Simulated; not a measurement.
in.yaml

```yaml
crystal:
  periodic: [false, false, false]
  atoms:
    - {symbol: P, position_ang: [0.000000, -0.099682, 0.000000]}
    - {symbol: H, position_ang: [0.000000, 1.531606, -2.955488]}
    - {symbol: H, position_ang: [0.000000, 1.531606, 2.955488]}
basis:
  gaussian: {orbitals: "6-31++G**"}
total_charge: 1
magnetization: {spin_polarized: false, initial_magnetization: 2}
correlation: {active_space: {ras: {orbitals: [2, 2, 26], electrons: 6, max_holes: 3, max_particles: 3}, fixed_orbitals: true}}
accuracy: high
```

```sh
$ dft run in.yaml --threads 1 --pin off --events-out ev --progress --plain --max-ram 2393MiB
```

The program prints:

```
553 factors; integrals over basis functions are off by at most 2.9e-8 eV
mean field evaluation 1: about -9278.0802 eV, gradient 1.9e1 eV
mean field evaluation 2: about -9278.0817 eV, gradient 1.9e1 eV
mean field evaluation 4: about -9282.7917 eV, gradient 1.3e1 eV
mean field evaluation 8: about -9285.4850 eV, gradient 3.4e0 eV
mean field evaluation 16: about -9285.6298 eV, gradient 2.2e-2 eV
mean field evaluation 32: about -9278.0802 eV, gradient 1.9e1 eV
mean field evaluation 64: about -9285.7041 eV, gradient 3.0e-1 eV
mean field evaluation 96: about -9285.7186 eV, gradient 8.7e-1 eV
mean field evaluation 128: about -9285.6266 eV, gradient 9.1e-1 eV
mean field evaluation 160: about -9281.3259 eV, gradient 2.3e0 eV
mean field evaluation 192: about -9282.0368 eV, gradient 3.6e0 eV
mean field -9285.73566281 eV, -341.2444915106 hartree, gradient 3.5e-9 eV, S^2 2.000000; 14 other end points of the search recorded, 0 dependent functions left out
reference -9285.73566281 eV, -341.2444915106 hartree; 9, 7 occupied and 26, 28 virtual orbitals, 553 factors
state -9289.81093712 eV, -341.3942550793 hartree
Total energy: -9289.81093712 eV, -341.3942550793 hartree
```

Ran on 1 thread of Arm Neoverse V1, shared host: 2.9 s wall, 0.14 GiB peak host memory.
